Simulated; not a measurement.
fcc Al

All values below come from PBE (PAW).

Run with plane-wave cutoff 500 eV, 20×20×1 k mesh (along the axes of the cell as run), Fermi–Dirac smearing 0.1 eV, scalar-relativistic PAW data made under PBE.

Cell: relaxed at this level.

| Item | Result |
|---|---|
| surface energy of the (311) face | 0.95 J/m² |
| work function of the (311) face | 4.16 eV |

The slab of 11 atoms is relaxed and unreconstructed.

The computed numbers hold no vibrational or temperature effects.

Computing time: about 12 core-minutes (a rough figure).

The program is a quantum-chemistry and plane-wave code.
